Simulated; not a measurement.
Species: C2F2N (charge 0, doublet). It need not be the lowest isomer of its formula. 
Coordinates optimised at B3LYP-D3(BJ)/def2-TZVP:
```xyz
5

C      0.0052    -0.1703    -0.3333
C     -0.0105     0.1869     0.9993
F      1.1086    -0.1468    -1.0465
F     -1.0874    -0.1815    -1.0631
N     -0.0227     0.4078     2.1414
```
Charge 0, spin multiplicity 2.

Property: atomisation energy (electronic, to ground-state atoms), in kJ/mol. Correlated levels leave the core frozen unless marked. Open shells are spin-unrestricted. No spin-orbit coupling. No relativistic terms. The coupled-cluster limit lacks core correlation, which all-electron functionals hold. Basis-set limits of correlation are two-point, X^-3; Hartree-Fock from the larger set. [CCSD(T)-MP2]/basis is that difference in the basis named.

| level | program | atomisation energy (kJ/mol) |
|---|---|---|
| HF/6-31G | unnamed code | 1056.5 |
| HF/cc-pVTZ | unnamed code | 1351.2 |
| BLYP-D4/def2-TZVPD | unnamed code + dftd4 | 2262.7 |
| B3LYP/def2-TZVPD | unnamed code | 2183.7 |
| PBE0/def2-TZVPD | unnamed code | 2218.5 |
| HSE06-D3(BJ)/def2-TZVPD | unnamed code + dftd3 | 2226.8 |
| B2GP-PLYP/def2-TZVPD | unnamed code | 2153.0 |

### Question
Estimate the value at RI-MP2/CBS(cc-pVTZ,cc-pVQZ)+[CCSD(T)-MP2]/cc-pVTZ as computed with an electronic-structure code.

### Answer
2159.5 kJ/mol, so B2GP-PLYP/def2-TZVPD differs from it by -6.5 kJ/mol.
